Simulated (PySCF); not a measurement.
# One shape, several levels: doublet C3H6O+

Aim: a comparison of 6 runs (U-wB97X/cc-pVDZ, UB3LYP/cc-pVDZ, UBLYP/cc-pVDZ, UM06-2X/cc-pVDZ, UPBE0/cc-pVDZ, UTPSS/cc-pVDZ) of doublet C3H6O+. Input form: a Python script.

The calculation is run with PySCF 2.14.0.

1 further run of the same task is left out (set aside as unsound or not needed).

**1. Starting point**

C3H6O+: 10 atoms, total charge +1, spin state doublet. SMILES of the parent species: `CCC=O`. Geometry: relaxed at PBE0-D4/def2-TZVP. That shape belongs to the parent species and isn't relaxed for this state.

Bond lengths: C1–C2 1.524 Å, C2–C3 1.499 Å, C3–O4 1.200 Å, C1–H5 1.091 Å, C1–H6 1.093 Å, C1–H7 1.092 Å, C2–H8 1.091 Å, C2–H9 1.098 Å, C3–H10 1.115 Å. Some angles: C1–C2–C3 111.5°, C2–C3–O4 125.2°, C1–C2–H8 112.1°, C1–C2–H9 109.4°, C3–C2–H8 108.7°, C3–C2–H9 106.9°, C2–C1–H5 110.8°, C2–C1–H6 111.3°, C2–C1–H7 111.1°, C2–C3–H10 114.5°.

**2. The energy at U-wB97X/cc-pVDZ (run 1)**

input.py

```python
from pyscf import gto, dft

system = gto.Mole()
system.atom = '''
C       -0.707700       0.551310       0.734520
C        0.009990      -0.611320       0.059310
C        0.904630      -0.138160      -1.046290
O        0.876860      -0.536860      -2.177460
H       -1.291210       0.203260       1.587990
H        0.002580       1.297550       1.100060
H       -1.389300       1.048470       0.041120
H       -0.687970      -1.346680      -0.344940
H        0.650120      -1.119310       0.792320
H        1.632020       0.651720      -0.746620
'''
system.max_memory = 1860
system.spin = 1
system.charge = 1
system.verbose = 4
system.basis = 'cc-pvdz'
system.build()

mf = dft.UKS(system)
mf.xc = 'wb97x'
mf.grids.level = 5
mf.conv_tol = 1e-10
mf.kernel()
if not mf.converged:
    mf = mf.newton().run(mf.mo_coeff, mf.mo_occ)

etot = mf.e_tot
print(f'total energy: {etot:.8f} hartree')
```

Run with:

```bash
$ OMP_NUM_THREADS=1 python input.py
```

What it wrote:

```text
PySCF version 2.14.0

[... 123 lines left out ...]
converged SCF energy = -192.739607231964  <S^2> = 0.75821292  2S+1 = 2.0081961
total energy: -192.73960723 hartree
```

Wall time 55 s (1 thread of Arm Neoverse V2, shared host); peak memory 0.45 GiB.

**3. The energy at UB3LYP/cc-pVDZ (run 2)**

mol.xyz

```xyz
10
C3H6O
C     -0.707700     0.551310     0.734520
C      0.009990    -0.611320     0.059310
C      0.904630    -0.138160    -1.046290
O      0.876860    -0.536860    -2.177460
H     -1.291210     0.203260     1.587990
H      0.002580     1.297550     1.100060
H     -1.389300     1.048470     0.041120
H     -0.687970    -1.346680    -0.344940
H      0.650120    -1.119310     0.792320
H      1.632020     0.651720    -0.746620
```

calc.py

```python
from pyscf import gto, dft

molecule = gto.M(
    atom='mol.xyz',
    max_memory=1860,
    spin=1,
    basis='cc-pvdz',
    verbose=4,
    charge=1,
)

mf = dft.UKS(molecule)
mf.xc = 'b3lyp'
mf.grids.level = 5
mf.conv_tol = 1e-10
mf.kernel()
if not mf.converged:
    mf = mf.newton().run(mf.mo_coeff, mf.mo_occ)

e_tot = mf.e_tot
print(f'total energy: {e_tot:.8f} hartree')
```

Run with:

```bash
$ OMP_NUM_THREADS=1 python calc.py
```

What it wrote:

```text
PySCF version 2.14.0

[... 116 lines left out ...]
converged SCF energy = -192.794723168134  <S^2> = 0.75641289  2S+1 = 2.0064026
total energy: -192.79472317 hartree
```

It took 41 s on 1 thread of Arm Neoverse V2, shared host; peak memory 0.44 GiB.

Runs 3 to 5 aren't shown in full; the table further down has their settings and results.

**4. A single-point energy at UTPSS/cc-pVDZ (run 6)**

run.py

```python
from pyscf import gto, dft

mol = gto.M(
    atom=[
    ('C', (-0.707700, 0.551310, 0.734520)),
    ('C', (0.009990, -0.611320, 0.059310)),
    ('C', (0.904630, -0.138160, -1.046290)),
    ('O', (0.876860, -0.536860, -2.177460)),
    ('H', (-1.291210, 0.203260, 1.587990)),
    ('H', (0.002580, 1.297550, 1.100060)),
    ('H', (-1.389300, 1.048470, 0.041120)),
    ('H', (-0.687970, -1.346680, -0.344940)),
    ('H', (0.650120, -1.119310, 0.792320)),
    ('H', (1.632020, 0.651720, -0.746620)),
],
    max_memory=1860,
    spin=1,
    verbose=3,
    charge=1,
    basis='cc-pvdz',
)

myscf = dft.UKS(mol)
myscf.xc = 'tpss'
myscf.grids.level = 5
myscf.conv_tol = 1e-10
myscf.kernel()
if not myscf.converged:
    myscf = myscf.newton().run(myscf.mo_coeff, myscf.mo_occ)

e_final = myscf.e_tot
print('Final energy', e_final)
```

Run with:

```bash
$ OMP_NUM_THREADS=1 python run.py
```

What it wrote:

```text
converged SCF energy = -192.835749024268  <S^2> = 0.7546617  2S+1 = 2.0046563
Final energy -192.8357490242684
```

It took 94 s on 1 thread of Arm Neoverse V2, shared host; peak memory 0.51 GiB.

**5. Overview of the runs**

| run | level | energy (Eh) | HOMO energy (eV) | LUMO energy (eV) | ⟨S²⟩ | wall time |
| --- | --- | --- | --- | --- | --- | --- |
| 1 | U-wB97X/cc-pVDZ | -192.739607 | -18.21 | -10.01 | 0.758 | 55 s |
| 2 | UB3LYP/cc-pVDZ | -192.794723 | -15.56 | -12.53 | 0.756 | 41 s |
| 3 | UBLYP/cc-pVDZ | -192.720519 | -14.32 | -13.19 | 0.753 | 41 s |
| 4 | UM06-2X/cc-pVDZ | -192.697544 | -17.08 | -11.22 | 0.759 | 99 s |
| 5 | UPBE0/cc-pVDZ | -192.570409 | -15.76 | -12.18 | 0.758 | 39 s |
| 6 | UTPSS/cc-pVDZ | -192.835749 | -14.59 | -13.15 | 0.755 | 94 s |

**6. Outcome**

| quantity | value |
| --- | --- |
| run 6: total energy | -192.83575 Eh |
| run 6: HOMO energy (highest over α and β) | -14.59 eV |
| run 6: LUMO energy (lowest over α and β) | -13.15 eV |
| run 6: ⟨S²⟩ | 0.755 |

What this shows: Totals of different functionals can't be ranked against each other. All runs together took 6.1 min, the longest 99 s.
